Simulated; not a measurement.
# [BCl2]+ (SMILES Cl[B+]Cl) at BCCD(T)/cc-pVTZ

Aim: the vertical singlet–triplet gap of [BCl2]+ at BCCD(T)/cc-pVTZ, from 2 runs. 

The calculation is run with an electronic-structure code.

## 1. The system as given

[BCl2]+: 3 atoms, total charge +1, spin state singlet. SMILES: `Cl[B+]Cl`. The shape is that of a PBE0-D4/def2-TZVP optimisation.

Bond lengths: Cl1–B2 1.610 Å, B2–Cl3 1.610 Å. Angles: Cl1–B2–Cl3 180.0°.

## 2. The energy at BCCD(T)/cc-pVTZ

The input, job.yaml:

```yaml
crystal:
  periodic: [false, false, false]
  atoms:
    - symbol: Cl
      position_ang: [-1.267920, 0.785680, -0.605300]
    - symbol: B
      position_ang: [0.000010, 0.000020, 0.000000]
    - symbol: Cl
      position_ang: [1.267910, -0.785700, 0.605290]
basis:
  gaussian: {orbitals: cc-pVTZ}
total_charge: 1
correlation: {method: bccd_t, frozen_orbitals: {B: 1, Cl: 5}}
accuracy: high
scf: {omitted_lower_state_checks: [cluster_reference, increment]}
```

Started as:

```
$ dft run job.yaml --threads 1 --pin off --max-ram 3480MiB --events-out events.jsonl --progress --plain --runs-dir runs
```

What it wrote (excerpt; [...] marks lines left out):

```text
Warning: RAYON_NUM_THREADS=1 ignored (pool sized by the plan → 1); use --threads N
Functional definition: HF
  name "HF"
[...]
1391 factors; integrals over basis functions are off by at most 3.8e-9 eV
[...]
mean field -25673.60075214 eV, -943.4874254496 hartree, gradient 1.8e-8 eV, S^2 0.000000; 0 other end points of the search recorded, 0 dependent functions left out
11 core orbitals not correlated: weight in the atoms' cores, before any rotation towards them, 1.000 or more for the frozen orbitals, at most 0.000 for the correlated occupied ones
reference -25673.60075214 eV, -943.4874254496 hartree; 8, 8 occupied and 79, 79 virtual orbitals, 1391 factors
second order -12.10286102 eV of doubles, -0.00000000 eV of singles
cycle   1  -12.57699405 eV  change   -4.7e-1 eV  update   8.3e-2
[...]
cycle  19  -12.90158276 eV  change   4.5e-10 eV  update   1.7e-9
perturbative correction -0.65484304 eV, -0.0240650380 hartree
Total energy: -25687.15717794 eV, -943.9856149089 hartree
Checks for a lower state left out: cluster_reference, increment
```

Run time: 6.6 s. Hardware: 1 thread of Intel Xeon 6975P-C (Granite Rapids), shared host; peak memory 0.57 GiB.

## 3. The triplet, same level

The input, input.yaml:

```yaml
crystal:
  periodic: [false, false, false]
  atoms:
    - {symbol: Cl, position_ang: [-1.267920, 0.785680, -0.605300]}
    - {symbol: B, position_ang: [0.000010, 0.000020, 0.000000]}
    - {symbol: Cl, position_ang: [1.267910, -0.785700, 0.605290]}
basis:
  gaussian:
    orbitals: cc-pVTZ
total_charge: 1
magnetization:
  spin_polarized: true
  initial_magnetization: 2
correlation:
  method: bccd_t
  frozen_orbitals: {B: 1, Cl: 5}
accuracy: high
scf:
  omitted_lower_state_checks: [cluster_reference, increment]
```

Started as:

```
$ dft run input.yaml --threads 1 --pin off --max-ram 3480MiB --events-out events.jsonl --progress --plain --runs-dir runs
```

What it wrote (excerpt; [...] marks lines left out):

```text
Warning: RAYON_NUM_THREADS=1 ignored (pool sized by the plan → 1); use --threads N
[... 2 set-up lines as earlier in the session ...]
[...]
1391 factors; integrals over basis functions are off by at most 3.8e-9 eV
[...]
mean field -25667.17553132 eV, -943.2513029395 hartree, gradient 7.9e-8 eV, S^2 2.027671; 18 other end points of the search recorded, 0 dependent functions left out
11 core orbitals not correlated: weight in the atoms' cores, before any rotation towards them, 1.000 or more for the frozen orbitals, at most 0.000 for the correlated occupied ones
reference -25667.17553132 eV, -943.2513029395 hartree; 9, 7 occupied and 78, 80 virtual orbitals, 1391 factors
second order -11.14559914 eV of doubles, -0.00000000 eV of singles
cycle   1  -11.92381175 eV  change   -7.8e-1 eV  update   9.8e-2
[...]
cycle  36  -12.46030730 eV  change   5.5e-10 eV  update  8.4e-10
perturbative correction -0.69597406 eV, -0.0255765748 hartree
Total energy: -25680.33181268 eV, -943.7347873618 hartree
Checks for a lower state left out: cluster_reference, increment
```

Wall time 76 s (1 thread of Intel Xeon 6975P-C (Granite Rapids), shared host); peak memory 1.1 GiB.

## 4. Summary of results

Level: BCCD(T)/cc-pVTZ, 11 core orbitals frozen.

| quantity | value |
| --- | --- |
| singlet: total energy | -943.98561 Eh |
| singlet: correlation energy (11 core orbitals frozen) | -498.2 mEh |
| singlet: (T) correction | -24.07 mEh |
| triplet: total energy | -943.73479 Eh |
| triplet: correlation energy (11 core orbitals frozen) | -483.5 mEh |
| triplet: (T) correction | -25.58 mEh |
| triplet: ⟨S²⟩ of the reference determinant | 2.028 |
| vertical energy of the triplet above the singlet | 6.825 eV |

At this shape the triplet lies 6.83 eV (659 kJ/mol) above the singlet. The triples (singlet) make up 4.8 % of the correlation energy. The triples (triplet) make up 5.3 % of the correlation energy.
